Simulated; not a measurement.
# C3H6O: ladder of methods at one geometry, by script

How do the methods compare on C3H6O, in result and in cost? A script is to give a ladder of methods at one geometry; the system is C3H6O.

Program: an electronic-structure code through its Python package. The levels of theory stand in the script. These are calculated values, not measurements.

### 1 Starting point

Bond lengths: C1–C2 1.487 Å, C2–C3 1.505 Å, C2–O4 1.432 Å, C3–O4 1.436 Å, C1–H5 1.095 Å, C1–H6 1.094 Å, C1–H7 1.094 Å, C2–H8 1.081 Å, C3–H9 1.083 Å, C3–H10 1.083 Å. Angles (14 of 19 angles, heavy atoms first): C1–C2–C3 121.3°, C1–C2–O4 114.5°, C3–C2–O4 58.5°, C2–C3–O4 58.2°, C2–O4–C3 63.3°, C1–C2–H8 113.7°, C3–C2–H8 119.3°, O4–C2–H8 118.2°, C2–C1–H5 112.1°, C2–C1–H6 110.2°, C2–C1–H7 110.1°, C2–C3–H9 119.1°, C2–C3–H10 118.4°, O4–C3–H9 117.5°.

The script holds or builds the structure itself.

### 2 Script

methods_c3h6o.py reads:

```python
"""One geometry of C3H6O, method by method."""

import warnings

import dft

warnings.simplefilter("ignore", dft.DeckWarning)

mol = (
    dft.Crystal.molecule()
    .atom("C", [-1.181, -0.0643, 0.3714])
    .atom("C", [0.0458, 0.4756, -0.2716])
    .atom("C", [1.3303, -0.3078, -0.2866])
    .atom("O", [1.1119, 0.7701, 0.6372])
    .atom("H", [-0.9477, -0.7416, 1.1996])
    .atom("H", [-1.7929, 0.7541, 0.7629])
    .atom("H", [-1.7775, -0.6158, -0.3617])
    .atom("H", [-0.1552, 1.1791, -1.0677])
    .atom("H", [1.3378, -1.3141, 0.1125])
    .atom("H", [2.0284, -0.1352, -1.0959])
)

calc = mol.calculation().basis(gaussian="def2-SVP")

methods = ["mp2", "ccsd", "ccsd_t"]
reports = [calc.correlation(m).run(threads=1, backend="cpu").report for m in methods]
print(f"Hartree-Fock reference {reports[0]['reference_energy_ev'] / 27.211386246:.6f} Ha")
best = reports[-1]["free_energy_ev"] - reports[-1]["reference_energy_ev"]
for method, each in zip(methods, reports):
    gained = each["free_energy_ev"] - each["reference_energy_ev"]
    print(f"{method:8s} total {each['free_energy_ev'] / 27.211386246:.6f} Ha  correlation {gained:9.4f} eV  ({100 * gained / best:.1f} % of the last)")
```

### 3 What the engine is handed

The engine receives this input (first run):

```yaml
crystal:
  periodic: [false, false, false]
  atoms:
    - { symbol: C, position_ang: [-1.181, -0.0643, 0.3714] }
    - { symbol: C, position_ang: [0.0458, 0.4756, -0.2716] }
    - { symbol: C, position_ang: [1.3303, -0.3078, -0.2866] }
    - { symbol: O, position_ang: [1.1119, 0.7701, 0.6372] }
    - { symbol: H, position_ang: [-0.9477, -0.7416, 1.1996] }
    - { symbol: H, position_ang: [-1.7929, 0.7541, 0.7629] }
    - { symbol: H, position_ang: [-1.7775, -0.6158, -0.3617] }
    - { symbol: H, position_ang: [-0.1552, 1.1791, -1.0677] }
    - { symbol: H, position_ang: [1.3378, -1.3141, 0.1125] }
    - { symbol: H, position_ang: [2.0284, -0.1352, -1.0959] }
basis:
  gaussian:
    orbitals: def2-SVP
correlation:
  method: mp2
```

### 4 Running it

On the command line:

```bash
$ python methods_c3h6o.py
```

Log:

```text
Hartree-Fock reference -191.760966 Ha
mp2      total -192.365758 Ha  correlation  -16.4572 eV  (91.1 % of the last)
ccsd     total -192.405250 Ha  correlation  -17.5319 eV  (97.1 % of the last)
ccsd_t   total -192.424700 Ha  correlation  -18.0611 eV  (100.0 % of the last)
```

It took 12 s on 1 thread of AMD EPYC 7R43 (Zen 3), shared host; peak memory 0.38 GiB.

### 5 What changed from run to run

The engine's inputs for the other runs:

Run 2, against run 1:

```diff
@@ -18 +18 @@
-  method: mp2
+  method: ccsd
```

Run 3, against run 1:

```diff
@@ -18 +18 @@
-  method: mp2
+  method: ccsd_t
```

Lines on the test bed's own set-up are left out of the output.

### 6 What each run gave

From the records of these 3 runs:

| run | method | energy (eV) | iterations in all | CPU time (s) |
| --- | --- | --- | --- | --- |
| 1 | mp2 | -5234.5389 | 11 | 0.9 |
| 2 | ccsd | -5235.6136 | 17 | 4.3 |
| 3 | ccsd_t | -5236.1428 | 17 | 6.8 |

Correlation energies (total less mean field):

| method | correlation (eV) | share of the last | miss against the last (eV) | CPU time (s) |
| --- | --- | --- | --- | --- |
| mp2 | -16.457 | 91.1 % | +1.604 | 0.9 |
| ccsd | -17.532 | 97.1 % | +0.529 | 4.3 |
| ccsd_t | -18.061 | 100.0 % | +0.000 | 6.8 |

### 7 What came out

| quantity | value |
| --- | --- |
| runs compared | 3 |
| correlation energy, last run | -18.061 eV |

What this shows: mp2 catches 91 % of the correlation energy of ccsd_t. In CPU time, run 3 (ccsd_t) cost about 7.5 times as much as run 1 (mp2). Reading the output:
- The geometry is a force-field or estimated start, not a minimum of this method, and the basis set is short of its limit. A lower total doesn't mark the better method: functionals have no common bound, and MP2 and coupled cluster aren't variational.
- Inner cores stay frozen, so this is valence correlation.
